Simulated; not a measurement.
## hcp Zn

Level of theory: PBE (PAW).

Numerical settings: plane-wave cutoff 500 eV, 12×12×1 k mesh (along the axes of the cell as run), Fermi–Dirac smearing 0.1 eV, scalar-relativistic PAW data made under PBE.

Cell: relaxed at this level.

surface energy of the (11-20) face: 0.93 J/m²
work function of the (11-20) face: 4.08 eV

The slab of 20 atoms is relaxed and unreconstructed.

The computed numbers hold no vibrational or temperature effects.
